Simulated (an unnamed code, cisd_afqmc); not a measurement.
System: As, charge 0, quartet.

Wanted: electron affinity (As- (triplet) against As (quartet)), in eV. UHF or UKS for unpaired electrons; spin-orbit terms are left out. Cores are frozen in correlated methods (noble-gas shells, and filled d and f shells in the p block). No relativity. The Monte Carlo rows (phaseless AFQMC, CISD trial, step 0.005/hartree) carry one-sigma bars that omit the constraint's bias. Outlying blocks are dropped, and bars are widened where a walk drifts. Over all cases where full CI ran beside it in this data, AFQMC minus full CI had a median of +0.1 mEh and passed +0.4 mEh in a tenth of the cases. CBS(X,Y): correlation extrapolated as X^-3, Hartree-Fock from the larger set. A bracket is a step between two methods taken in the basis named.

Measured: 0.80 eV (pymatgen's periodic table).

| level | program | electron affinity (eV) | error against that value |
|---|---|---|---|
| HF/aug-cc-pVTZ | unnamed code | -0.24 | -1.04 |
| HF/aug-cc-pVQZ | unnamed code | -0.24 | -1.04 |
| CCSD/CBS(aug-cc-pVTZ,aug-cc-pVQZ) | unnamed code | 0.71 | -0.09 |
| CCSD(T)/aug-cc-pVTZ | unnamed code | 0.65 | -0.15 |
| CCSDT(Q)/aug-cc-pVDZ | unnamed code | 0.40 | -0.40 |
| AFQMC/CISD/aug-cc-pVTZ | cisd_afqmc | 0.65 ± 0.01 | -0.15 |
| CCSD(T)/CBS(aug-cc-pVTZ,aug-cc-pVQZ) + [CCSDT(Q) - CCSD(T)]/aug-cc-pVTZ | unnamed code | 0.79 | -0.01 |
| CCSD(T)/CBS(aug-cc-pVTZ,aug-cc-pVQZ) + [CCSDT(Q) - CCSD(T)]/aug-cc-pVQZ + [CCSDTQ - CCSDT(Q)]/aug-cc-pVTZ | unnamed code | 0.79 | -0.01 |

The unnamed code is a quantum-chemistry and plane-wave program.
